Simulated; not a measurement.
**C3H3Cl3: geometry and frequencies at several levels**

Aim: geometry and frequencies at several levels, for C3H3Cl3, with the cost of each level.

Method: the levels named in each step.

## (1) The starting structure

Bond lengths: C1–C2 1.195 Å, Cl3–C4 1.769 Å, C4–Cl5 1.769 Å, C4–Cl6 1.769 Å, C1–H7 1.050 Å, C2–H8 1.050 Å, C4–H9 1.097 Å. Angles: C1–C2–H8 179.7°, C2–C1–H7 179.5°, Cl3–C4–Cl5 110.1°, Cl3–C4–Cl6 110.1°, Cl3–C4–H9 108.4°, Cl5–C4–Cl6 110.2°, Cl5–C4–H9 109.0°, Cl6–C4–H9 109.1°.

As a file:

```xyz
9

C     1.8459   -2.5728    0.0528
C     2.1652   -2.3725    1.1868
Cl   -0.6772   -0.2340   -1.6014
C    -0.1154    0.1918    0.0211
Cl   -1.4826    0.2452    1.1425
Cl    0.7090    1.7566   -0.0136
H     1.5716   -2.7556   -0.9446
H     2.4447   -2.2011    2.1845
H     0.5906   -0.5776    0.3559
```

## (2) A rough first relaxation, PBE-D4/def2-SVP

This run stands in another session on the same molecule. It ended at:

```xyz
9

C     1.8066   -2.5552    0.0743
C     2.2713   -2.5002    1.2019
Cl   -0.4834   -0.4275   -1.6044
C    -0.1521    0.2579    0.0193
Cl   -1.6335    0.3093    1.0071
Cl    0.6094    1.8632   -0.1067
H     1.3766   -2.5768   -0.9193
H     2.6927   -2.4676    2.1984
H     0.5644   -0.4231    0.5135
```

## (3) Relaxation, HF/STO-3G

File input.yaml:

```yaml
crystal:
  periodic: [false, false, false]
  atoms:
    - { symbol: C, position_ang: [1.80655378, -2.55523669, 0.07425231] }
    - { symbol: C, position_ang: [2.2712794, -2.50016617, 1.20188118] }
    - { symbol: Cl, position_ang: [-0.48339787, -0.4275142, -1.60436422] }
    - { symbol: C, position_ang: [-0.15213674, 0.25788095, 0.01932118] }
    - { symbol: Cl, position_ang: [-1.63346493, 0.30934038, 1.00710373] }
    - { symbol: Cl, position_ang: [0.60935568, 1.86316695, -0.10670229] }
    - { symbol: H, position_ang: [1.37655865, -2.57677815, -0.9192775] }
    - { symbol: H, position_ang: [2.69274501, -2.46761933, 2.19839761] }
    - { symbol: H, position_ang: [0.56435703, -0.42310374, 0.513458] }
basis:
  gaussian: { orbitals: STO-3G }
hamiltonian:
  xc: hf
relax:
  f_tol: 0.002
  max_steps: 150
```

Started as:

```bash
$ dft run input.yaml --threads 4 --pin off --max-ram 10240MiB --backend cpu --events-out ev --progress --plain --runs-dir out
```

The log of the run (excerpt; [...] marks lines left out):

```text
Warning: RAYON_NUM_THREADS=4 ignored (pool sized by the plan → 4); use --threads N
[...]
Functional definition: HF
[...]
603 factors; integrals over basis functions are off by at most 1.2e-5 eV
[...]
mean field -40206.09236221 eV, -1477.5466416432 hartree, gradient 5.6e-5 eV, S^2 0.000000; 0 other end points of the search recorded, 0 dependent functions left out
[...]
reference -40206.09236221 eV, -1477.5466416432 hartree; 36, 36 occupied and 9, 9 virtual orbitals, 603 factors
relax step   1: F+E_penalty+E_count = -40206.09236221 eV  Δ(F+E_penalty+E_count) = +0.000e0 eV  max|allowed force component| = 5.995e0 eV/Å  Δτ_max = 0.0000 Å  (26 SCF iters, accepted)
[...]
relax step   6: F+E_penalty+E_count = -40206.35237440 eV  Δ(F+E_penalty+E_count) = +6.437e-4 eV  max|allowed force component| = 3.267e-1 eV/Å  Δτ_max = 0.1507 Å  (32 SCF iters, rejected (line search))
[...]
relax step  11: F+E_penalty+E_count = -40206.35503359 eV  Δ(F+E_penalty+E_count) = -1.075e-3 eV  max|allowed force component| = 2.665e-2 eV/Å  Δτ_max = 0.0111 Å  (25 SCF iters, accepted)
[...]
relax step  16: F+E_penalty+E_count = -40206.35555528 eV  Δ(F+E_penalty+E_count) = -3.154e-5 eV  max|allowed force component| = 7.074e-3 eV/Å  Δτ_max = 0.0138 Å  (26 SCF iters, accepted)
[...]
relax step  20: F+E_penalty+E_count = -40206.35558766 eV  Δ(F+E_penalty+E_count) = -7.336e-7 eV  max|allowed force component| = 2.077e-3 eV/Å  Δτ_max = 0.0007 Å  (26 SCF iters, accepted)
[...]
relax step  21: F+E_penalty+E_count = -40206.35558818 eV  Δ(F+E_penalty+E_count) = -5.252e-7 eV  max|allowed force component| = 8.192e-4 eV/Å  Δτ_max = 0.0008 Å  (26 SCF iters, accepted)
603 factors; integrals over basis functions are off by at most 2.1e-5 eV
mean field -40206.35558818 eV, -1477.5563150191 hartree, gradient 5.3e-6 eV, S^2 0.000000; 1 other end points of the search recorded, 0 dependent functions left out
[...]
reference -40206.35558818 eV, -1477.5563150191 hartree; 36, 36 occupied and 9, 9 virtual orbitals, 603 factors
Total energy: -40206.35558818 eV, -1477.5563150191 hartree
Atom 0 at     1.961164    -2.775457     0.085166 Å, force    -0.000658     0.000723    -0.000253 eV/Å
Atom 1 at     2.215969    -2.422252     1.170014 Å, force     0.000658    -0.000696     0.000304 eV/Å
Atom 2 at    -0.771565    -0.041942    -1.675431 Å, force    -0.000187    -0.000307    -0.000819 eV/Å
Atom 3 at    -0.190426     0.293771     0.004324 Å, force     0.000086     0.000326     0.000638 eV/Å
Atom 4 at    -1.564599     0.288524     1.180103 Å, force    -0.000058     0.000041     0.000132 eV/Å
Atom 5 at     0.719734     1.854927     0.076684 Å, force     0.000058     0.000126     0.000121 eV/Å
Atom 6 at     1.730440    -3.099833    -0.903881 Å, force     0.000083    -0.000490    -0.000531 eV/Å
Atom 7 at     2.451247    -2.104073     2.159849 Å, force    -0.000095     0.000453     0.000447 eV/Å
Atom 8 at     0.499886    -0.513694     0.287242 Å, force     0.000113    -0.000175    -0.000039 eV/Å
Dipole moment:     0.246349    -0.289269     0.099380 e Å
```

Wall time 4.7 s (4 threads of AMD EPYC 9R45 (Zen 5), shared host); peak memory 0.12 GiB.

The steps of the relaxation:

| step | E - E(step 1) (eV) | largest force component (eV/Å) |
| --- | --- | --- |
| 1 | 0.0000 | 5.9952 |
| 2 | -0.2245 | 3.0938 |
| 3 | -0.2544 | 0.7001 |
| 4 | -0.2596 | 0.1129 |
| 5 | -0.2607 | 0.0751 |
| 6 | -0.2600 | 0.3267 |
| 7 | -0.2555 | 0.7732 |
| 8 | -0.2613 | 0.0274 |
| 9 | -0.2616 | 0.1590 |
| 10 | -0.2616 | 0.1353 |
| 11 | -0.2627 | 0.0266 |
| 12 | -0.2628 | 0.0022 |
| 13 | -0.2630 | 0.0153 |
| 14 | -0.2631 | 0.0592 |
| 15 | -0.2632 | 0.0194 |
| 16 | -0.2632 | 0.0071 |
| 17 | -0.2632 | 0.0073 |
| 18 | -0.2632 | 0.0054 |
| 19 | -0.2632 | 0.0036 |
| 20 | -0.2632 | 0.0021 |
| 21 | -0.2632 | 0.0008 |

Step 1 is the start. Steps 6, 7 were tried and not accepted.

Before: Bond lengths: C1–C2 1.221 Å, Cl3–C4 1.793 Å, C4–Cl5 1.781 Å, C4–Cl6 1.781 Å, C1–H7 1.083 Å, C2–H8 1.082 Å, C4–H9 1.105 Å. Angles: C1–C2–H8 179.0°, C2–C1–H7 178.2°, Cl3–C4–Cl5 111.1°, Cl3–C4–Cl6 111.1°, Cl3–C4–H9 106.8°, Cl5–C4–Cl6 111.6°, Cl5–C4–H9 108.0°, Cl6–C4–H9 108.0°.

After: Bond lengths: C1–C2 1.169 Å, Cl3–C4 1.809 Å, C4–Cl5 1.809 Å, C4–Cl6 1.809 Å, C1–H7 1.066 Å, C2–H8 1.066 Å, C4–H9 1.099 Å. Angles: C1–C2–H8 179.7°, C2–C1–H7 179.8°, Cl3–C4–Cl5 111.0°, Cl3–C4–Cl6 111.0°, Cl3–C4–H9 107.7°, Cl5–C4–Cl6 111.0°, Cl5–C4–H9 107.9°, Cl6–C4–H9 107.9°.

## (4) Frequencies, HF/STO-3G

File input.yaml:

```yaml
crystal:
  periodic: [false, false, false]
  atoms:
    - { symbol: C, position_ang: [1.96116398, -2.77545742, 0.08516568] }
    - { symbol: C, position_ang: [2.21596863, -2.42225232, 1.17001443] }
    - { symbol: Cl, position_ang: [-0.7715646, -0.04194196, -1.67543073] }
    - { symbol: C, position_ang: [-0.1904257, 0.29377115, 0.00432366] }
    - { symbol: Cl, position_ang: [-1.5645987, 0.28852386, 1.18010338] }
    - { symbol: Cl, position_ang: [0.7197337, 1.85492681, 0.07668358] }
    - { symbol: H, position_ang: [1.73044005, -3.09983303, -0.90388113] }
    - { symbol: H, position_ang: [2.45124665, -2.10407286, 2.15984878] }
    - { symbol: H, position_ang: [0.49988599, -0.51369423, 0.28724233] }
basis:
  gaussian: { orbitals: STO-3G }
hamiltonian:
  xc: hf
phonons: {}
```

Started as:

```bash
$ dft run input.yaml --threads 4 --pin off --max-ram 10240MiB --backend cpu --events-out ev --progress --plain --runs-dir out
```

The log of the run (excerpt; [...] marks lines left out):

```text
Warning: RAYON_NUM_THREADS=4 ignored (pool sized by the plan → 4); use --threads N
[...]
[... 1 set-up line as earlier in the session ...]
[...]
602 factors; integrals over basis functions are off by at most 9.8e-6 eV
[...]
mean field -40206.35560630 eV, -1477.5563156848 hartree, gradient 1.4e-5 eV, S^2 0.000000; 0 other end points of the search recorded, 0 dependent functions left out
[...]
reference -40206.35560630 eV, -1477.5563156848 hartree; 36, 36 occupied and 9, 9 virtual orbitals, 602 factors
[...]
602 factors; integrals over basis functions are off by at most 9.8e-6 eV
[...]
mean field -40206.35554448 eV, -1477.5563134132 hartree, gradient 2.4e-6 eV, S^2 0.000000; 0 other end points of the search recorded, 0 dependent functions left out
[...]
reference -40206.35554448 eV, -1477.5563134132 hartree; 36, 36 occupied and 9, 9 virtual orbitals, 602 factors
[...]
602 factors; integrals over basis functions are off by at most 9.8e-6 eV
[...]
Atom 1 at     2.215969    -2.422252     1.170014 Å, force     0.000658    -0.000700     0.000296 eV/Å
Atom 2 at    -0.771565    -0.041942    -1.675431 Å, force    -0.000196    -0.000288    -0.000809 eV/Å
Atom 3 at    -0.190426     0.293771     0.004324 Å, force     0.000092     0.000325     0.000633 eV/Å
Atom 4 at    -1.564599     0.288524     1.180103 Å, force    -0.000054     0.000040     0.000133 eV/Å
Atom 5 at     0.719734     1.854927     0.076684 Å, force     0.000060     0.000120     0.000125 eV/Å
Atom 6 at     1.730440    -3.099833    -0.903881 Å, force     0.000097    -0.000511    -0.000532 eV/Å
Atom 7 at     2.451247    -2.104073     2.159849 Å, force    -0.000114     0.000476     0.000442 eV/Å
Atom 8 at     0.499886    -0.513694     0.287242 Å, force     0.000118    -0.000188    -0.000033 eV/Å
Dipole moment:     0.246349    -0.289269     0.099380 e Å
Vibrations: 5.58 13.48 18.40 57.09 77.46 273.00 273.25 397.40 761.89 945.28 948.33 988.30 994.88 1012.83 1013.34 1427.13 1431.40 2492.03 3627.62 3845.98 4017.54 cm⁻¹, zero-point energy 1.526382 eV
```

Wall time 9.2 s (4 threads of AMD EPYC 9R45 (Zen 5), shared host); peak memory 0.12 GiB.

Harmonic frequencies (cm⁻¹; negative: imaginary): 6, 13, 18, 57, 77, 273, 273, 397, 762, 945, 948, 988, 995, 1013, 1013, 1427, 1431, 2492, 3628, 3846, 4018.

## (5) Relaxation, HF/6-31G*

File input.yaml:

```yaml
crystal:
  periodic: [false, false, false]
  atoms:
    - { symbol: C, position_ang: [1.80655378, -2.55523669, 0.07425231] }
    - { symbol: C, position_ang: [2.2712794, -2.50016617, 1.20188118] }
    - { symbol: Cl, position_ang: [-0.48339787, -0.4275142, -1.60436422] }
    - { symbol: C, position_ang: [-0.15213674, 0.25788095, 0.01932118] }
    - { symbol: Cl, position_ang: [-1.63346493, 0.30934038, 1.00710373] }
    - { symbol: Cl, position_ang: [0.60935568, 1.86316695, -0.10670229] }
    - { symbol: H, position_ang: [1.37655865, -2.57677815, -0.9192775] }
    - { symbol: H, position_ang: [2.69274501, -2.46761933, 2.19839761] }
    - { symbol: H, position_ang: [0.56435703, -0.42310374, 0.513458] }
basis:
  gaussian: { orbitals: "6-31G*" }
hamiltonian:
  xc: hf
relax:
  f_tol: 0.002
  max_steps: 150
```

Started as:

```bash
$ dft run input.yaml --threads 4 --pin off --max-ram 10240MiB --backend cpu --events-out ev --progress --plain --runs-dir out
```

The log of the run (excerpt; [...] marks lines left out):

```text
Warning: RAYON_NUM_THREADS=4 ignored (pool sized by the plan → 4); use --threads N
[...]
[... 1 set-up line as earlier in the session ...]
[...]
1164 factors; integrals over basis functions are off by at most 3.0e-4 eV
[...]
mean field -40645.20513098 eV, -1493.6837382541 hartree, gradient 1.8e-5 eV, S^2 0.000000; 0 other end points of the search recorded, 0 dependent functions left out
[...]
reference -40645.20513098 eV, -1493.6837382541 hartree; 36, 36 occupied and 72, 72 virtual orbitals, 1164 factors
relax step   1: F+E_penalty+E_count = -40645.20513098 eV  Δ(F+E_penalty+E_count) = +0.000e0 eV  max|allowed force component| = 2.748e0 eV/Å  Δτ_max = 0.0000 Å  (38 SCF iters, accepted)
[...]
relax step   4: F+E_penalty+E_count = -40645.38454072 eV  Δ(F+E_penalty+E_count) = -4.506e-3 eV  max|allowed force component| = 7.567e-2 eV/Å  Δτ_max = 0.0595 Å  (34 SCF iters, accepted)
[...]
Total energy: -40645.38771388 eV, -1493.6904480519 hartree
Atom 0 at     1.974479    -2.801179     0.077109 Å, force    -0.000184    -0.000077    -0.000462 eV/Å
Atom 1 at     2.277709    -2.504681     1.185196 Å, force     0.000259    -0.000068     0.000411 eV/Å
Atom 2 at    -0.710856    -0.097087    -1.628930 Å, force     0.000004    -0.000087    -0.000231 eV/Å
Atom 3 at    -0.224436     0.347478     0.008111 Å, force    -0.000096     0.000277     0.000243 eV/Å
Atom 4 at    -1.608027     0.366333     1.100881 Å, force     0.000102    -0.000075    -0.000072 eV/Å
Atom 5 at     0.622476     1.893869     0.023251 Å, force     0.000002    -0.000139     0.000054 eV/Å
Atom 6 at     1.708161    -3.071137    -0.910182 Å, force    -0.000058     0.000008     0.000044 eV/Å
Atom 7 at     2.555622    -2.251214     2.173504 Å, force    -0.000035     0.000150     0.000006 eV/Å
Atom 8 at     0.456722    -0.402412     0.355131 Å, force     0.000006     0.000012     0.000006 eV/Å
Dipole moment:     0.235070    -0.266351     0.109356 e Å
```

It took 8.9 s on 4 threads of AMD EPYC 9R45 (Zen 5), shared host; peak memory 0.26 GiB.

Relaxation path:

| step | E - E(step 1) (eV) | largest force component (eV/Å) |
| --- | --- | --- |
| 1 | 0.0000 | 2.7480 |
| 2 | -0.1635 | 0.6842 |
| 3 | -0.1749 | 0.2099 |
| 4 | -0.1794 | 0.0757 |
| 5 | -0.1810 | 0.0317 |
| 6 | -0.1817 | 0.0304 |
| 7 | -0.1820 | 0.1173 |
| 8 | -0.1824 | 0.0253 |
| 9 | -0.1825 | 0.0187 |
| 10 | -0.1826 | 0.0061 |
| 11 | -0.1826 | 0.0128 |
| 12 | -0.1826 | 0.0024 |
| 13 | -0.1826 | 0.0001 |
| 14 | -0.1826 | 0.0005 |

Step 1 is the start.

Before: Bond lengths: C1–C2 1.221 Å, Cl3–C4 1.793 Å, C4–Cl5 1.781 Å, C4–Cl6 1.781 Å, C1–H7 1.083 Å, C2–H8 1.082 Å, C4–H9 1.105 Å. Angles: C1–C2–H8 179.0°, C2–C1–H7 178.2°, Cl3–C4–Cl5 111.1°, Cl3–C4–Cl6 111.1°, Cl3–C4–H9 106.8°, Cl5–C4–Cl6 111.6°, Cl5–C4–H9 108.0°, Cl6–C4–H9 108.0°.

After: Bond lengths: C1–C2 1.186 Å, Cl3–C4 1.765 Å, C4–Cl5 1.763 Å, C4–Cl6 1.763 Å, C1–H7 1.058 Å, C2–H8 1.057 Å, C4–H9 1.071 Å. Angles: C1–C2–H8 179.3°, C2–C1–H7 179.6°, Cl3–C4–Cl5 111.2°, Cl3–C4–Cl6 111.2°, Cl3–C4–H9 107.4°, Cl5–C4–Cl6 111.2°, Cl5–C4–H9 107.8°, Cl6–C4–H9 107.8°.

## (6) Frequencies, HF/6-31G*

File input.yaml:

```yaml
crystal:
  periodic: [false, false, false]
  atoms:
    - { symbol: C, position_ang: [1.97447941, -2.80117885, 0.07710875] }
    - { symbol: C, position_ang: [2.27770862, -2.50468067, 1.18519555] }
    - { symbol: Cl, position_ang: [-0.71085623, -0.09708665, -1.62892998] }
    - { symbol: C, position_ang: [-0.22443557, 0.34747804, 0.00811055] }
    - { symbol: Cl, position_ang: [-1.608027, 0.36633278, 1.10088103] }
    - { symbol: Cl, position_ang: [0.62247594, 1.89386863, 0.02325094] }
    - { symbol: H, position_ang: [1.70816137, -3.07113682, -0.91018208] }
    - { symbol: H, position_ang: [2.55562178, -2.25121404, 2.1735042] }
    - { symbol: H, position_ang: [0.45672168, -0.40241243, 0.35513105] }
basis:
  gaussian: { orbitals: "6-31G*" }
hamiltonian:
  xc: hf
phonons: {}
```

Started as:

```bash
$ dft run input.yaml --threads 4 --pin off --max-ram 10240MiB --backend cpu --events-out ev --progress --plain --runs-dir out
```

The log of the run (excerpt; [...] marks lines left out):

```text
Warning: RAYON_NUM_THREADS=4 ignored (pool sized by the plan → 4); use --threads N
[...]
[... 1 set-up line as earlier in the session ...]
[...]
1163 factors; integrals over basis functions are off by at most 2.9e-4 eV
[...]
mean field -40645.38771180 eV, -1493.6904479754 hartree, gradient 2.4e-5 eV, S^2 0.000000; 0 other end points of the search recorded, 0 dependent functions left out
[...]
reference -40645.38771180 eV, -1493.6904479754 hartree; 36, 36 occupied and 72, 72 virtual orbitals, 1163 factors
[...]
1163 factors; integrals over basis functions are off by at most 2.9e-4 eV
[...]
mean field -40645.38765595 eV, -1493.6904459230 hartree, gradient 3.2e-6 eV, S^2 0.000000; 0 other end points of the search recorded, 0 dependent functions left out
[...]
reference -40645.38765595 eV, -1493.6904459230 hartree; 36, 36 occupied and 72, 72 virtual orbitals, 1163 factors
[...]
Atom 1 at     2.277709    -2.504681     1.185196 Å, force     0.000259    -0.000067     0.000413 eV/Å
Atom 2 at    -0.710856    -0.097087    -1.628930 Å, force     0.000005    -0.000088    -0.000231 eV/Å
Atom 3 at    -0.224436     0.347478     0.008111 Å, force    -0.000092     0.000276     0.000249 eV/Å
Atom 4 at    -1.608027     0.366333     1.100881 Å, force     0.000102    -0.000074    -0.000071 eV/Å
Atom 5 at     0.622476     1.893869     0.023251 Å, force     0.000001    -0.000138     0.000055 eV/Å
Atom 6 at     1.708161    -3.071137    -0.910182 Å, force    -0.000057     0.000006     0.000043 eV/Å
Atom 7 at     2.555622    -2.251214     2.173504 Å, force    -0.000036     0.000151     0.000005 eV/Å
Atom 8 at     0.456722    -0.402412     0.355131 Å, force     0.000003     0.000010    -0.000002 eV/Å
Dipole moment:     0.235070    -0.266351     0.109356 e Å
Vibrations: 13.67 15.88 20.51 56.76 89.93 286.53 287.04 401.42 728.08 798.78 804.51 868.79 870.13 883.13 890.28 1411.26 1419.28 2239.31 3420.92 3600.91 3712.94 cm⁻¹, zero-point energy 1.414664 eV
```

Run time: 29 s. Hardware: 4 threads of AMD EPYC 9R45 (Zen 5), shared host; peak memory 0.25 GiB.

Harmonic frequencies (cm⁻¹; negative: imaginary): 14, 16, 21, 57, 90, 287, 287, 401, 728, 799, 805, 869, 870, 883, 890, 1411, 1419, 2239, 3421, 3601, 3713.

## (7) Relaxation, LDA/def2-SVP

File input.yaml:

```yaml
crystal:
  periodic: [false, false, false]
  atoms:
    - { symbol: C, position_ang: [1.80655378, -2.55523669, 0.07425231] }
    - { symbol: C, position_ang: [2.2712794, -2.50016617, 1.20188118] }
    - { symbol: Cl, position_ang: [-0.48339787, -0.4275142, -1.60436422] }
    - { symbol: C, position_ang: [-0.15213674, 0.25788095, 0.01932118] }
    - { symbol: Cl, position_ang: [-1.63346493, 0.30934038, 1.00710373] }
    - { symbol: Cl, position_ang: [0.60935568, 1.86316695, -0.10670229] }
    - { symbol: H, position_ang: [1.37655865, -2.57677815, -0.9192775] }
    - { symbol: H, position_ang: [2.69274501, -2.46761933, 2.19839761] }
    - { symbol: H, position_ang: [0.56435703, -0.42310374, 0.513458] }
basis:
  gaussian: { orbitals: def2-SVP }
hamiltonian:
  xc: lda
relax:
  f_tol: 0.002
  max_steps: 150
```

Started as:

```bash
$ dft run input.yaml --threads 4 --pin off --max-ram 10240MiB --backend cpu --events-out ev --progress --plain --runs-dir out
```

The log of the run (excerpt; [...] marks lines left out):

```text
Warning: RAYON_NUM_THREADS=4 ignored (pool sized by the plan → 4); use --threads N
[...]
Functional definition: SPW92
[...]
1233 factors; their error is unknown
[...]
mean field -40559.75058120 eV, -1490.5433414727 hartree, gradient 5.9e-5 eV, S^2 0.000000; 0 other end points of the search recorded, 0 dependent functions left out
[...]
reference -40559.75061104 eV, -1490.5433425695 hartree; 36, 36 occupied and 75, 75 virtual orbitals, 1233 factors
relax step   1: F+E_penalty+E_count = -40559.75058120 eV  Δ(F+E_penalty+E_count) = +0.000e0 eV  max|allowed force component| = 4.842e-1 eV/Å  Δτ_max = 0.0000 Å  (25 SCF iters, accepted)
[...]
relax step   3: F+E_penalty+E_count = -40559.79219966 eV  Δ(F+E_penalty+E_count) = -6.657e-3 eV  max|allowed force component| = 2.077e-1 eV/Å  Δτ_max = 0.0630 Å  (28 SCF iters, accepted)
[...]
Total energy: -40559.79687230 eV, -1490.5450426392 hartree
Atom 0 at     1.717448    -2.400382     0.145613 Å, force     0.000170    -0.000123     0.000273 eV/Å
Atom 1 at     2.290274    -2.500412     1.215604 Å, force    -0.000148     0.000103    -0.000383 eV/Å
Atom 2 at    -0.407559    -0.505942    -1.615976 Å, force    -0.000105     0.000059    -0.000241 eV/Å
Atom 3 at    -0.127007     0.200083    -0.010060 Å, force    -0.000125     0.000022    -0.000263 eV/Å
Atom 4 at    -1.619507     0.260093     0.916560 Å, force     0.000006     0.000095    -0.000004 eV/Å
Atom 5 at     0.618902     1.785999    -0.145378 Å, force    -0.000028    -0.000119     0.000190 eV/Å
Atom 6 at     1.189840    -2.282427    -0.802196 Å, force     0.000011     0.000162     0.000506 eV/Å
Atom 7 at     2.805416    -2.598487     2.166122 Å, force    -0.000156     0.000133    -0.000240 eV/Å
Atom 8 at     0.584044    -0.478555     0.513780 Å, force     0.000374    -0.000332     0.000163 eV/Å
Dipole moment:     0.154660    -0.125344     0.146376 e Å
```

It took 4 s on 4 threads of AMD EPYC 9R45 (Zen 5), shared host; peak memory 0.17 GiB.

The steps of the relaxation:

```
step  energy from step 1 (eV)  largest force component (eV/Å)
   1                   0.0000                          0.4842
   2                  -0.0350                          0.3193
   3                  -0.0416                          0.2077
   4                  -0.0447                          0.1331
   5                  -0.0458                          0.0590
   6                  -0.0461                          0.0238
   7                  -0.0462                          0.0017
   8                  -0.0463                          0.0046
   9                  -0.0463                          0.0034
  10                  -0.0463                          0.0005
```

Step 1 is the start.

Before: Bond lengths: C1–C2 1.221 Å, Cl3–C4 1.793 Å, C4–Cl5 1.781 Å, C4–Cl6 1.781 Å, C1–H7 1.083 Å, C2–H8 1.082 Å, C4–H9 1.105 Å. Angles: C1–C2–H8 179.0°, C2–C1–H7 178.2°, Cl3–C4–Cl5 111.1°, Cl3–C4–Cl6 111.1°, Cl3–C4–H9 106.8°, Cl5–C4–Cl6 111.6°, Cl5–C4–H9 108.0°, Cl6–C4–H9 108.0°.

After: Bond lengths: C1–C2 1.218 Å, Cl3–C4 1.777 Å, C4–Cl5 1.758 Å, C4–Cl6 1.758 Å, C1–H7 1.091 Å, C2–H8 1.086 Å, C4–H9 1.114 Å. Angles: C1–C2–H8 179.4°, C2–C1–H7 178.2°, Cl3–C4–Cl5 110.9°, Cl3–C4–Cl6 110.9°, Cl3–C4–H9 106.5°, Cl5–C4–Cl6 111.7°, Cl5–C4–H9 108.4°, Cl6–C4–H9 108.4°.

(Part 1 of 2 ends here.)
